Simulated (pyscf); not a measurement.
Cl–In [singlet] + H₂S → HS–InH–Cl, an insertion (singlet surface; H–S broken, In–S, H–In formed). PySCF, gas phase, ωB97X-D3(BJ)/def2-SVP geometries. MP2 and CC: frozen core, UHF for open shells. ΔMP2 is the change of the MP2 total energy from the triple- to the quadruple-zeta basis. Energies in kJ/mol from the separated reactants.

Small-basis levels: PySCF, no dispersion term, spherical d functions. AM1 to PM7: differences of heats of formation from MOPAC. Cost: rough CPU time at the saddle relative to B3LYP/6-31G*+LANL2DZ, from one job on a shared machine.

| level | barrier | reaction energy | cost |
|---|---|---|---|
| HF/6-31G*+LANL2DZ | 290.7 | +1.5 | 0.1 |
| MP2/6-31G*+LANL2DZ | 230.2 | -9.5 | 0.2 |
| SVWN5/6-31G*+LANL2DZ | 128.0 | -44.3 | 1 |
| PBE/6-31G*+LANL2DZ | 153.7 | -26.8 | 1 |
| B3LYP/6-311+G**+LANL2DZ | 187.5 | -16.5 | 1 |
| B3LYP/def2-SVP | 196.7 | +19.6 | 2 |
| AM1 | 156.9 | +38.7 | – |
| PM3 | 131.7 | -32.9 | – |
| PM7 | 217.1 | +34.8 | – |
| CCSD(T)/def2-TZVPP + ΔMP2(QZVPP) | 191.0 | -7.3 | – |

Against the last row the barrier runs from -63.0 (SVWN5/6-31G*+LANL2DZ) to +99.7 kJ/mol (HF/6-31G*+LANL2DZ). CCSD(T)/def2-TZVPP + ΔMP2(QZVPP) has limits of its own. On the reactant side the descent ends in a bound adduct, 34.8 kJ/mol under the separated species and 225.5 kJ/mol under the saddle at ωB97X-D3(BJ)/def2-TZVP. The same reactants have a lower exit, to HS–In [singlet] + HCl (highest point, the separated products, at +68.6 kJ/mol at ωB97M-D3(BJ), against +204.1 kJ/mol here). This is the saddle that the search found; another between the same sides may lie lower. The CCSD(T) − MP2 part came from the unnamed code, without density fitting, on the same reference. The frozen core leaves the outer d or s,p core shells of the metals and heavy elements correlated in the MP2 and CC values, and def2-TZVPP describes them poorly, which can shift differences by a few kcal/mol. Elements past Kr carry the def2 core potentials, without spin-orbit coupling.
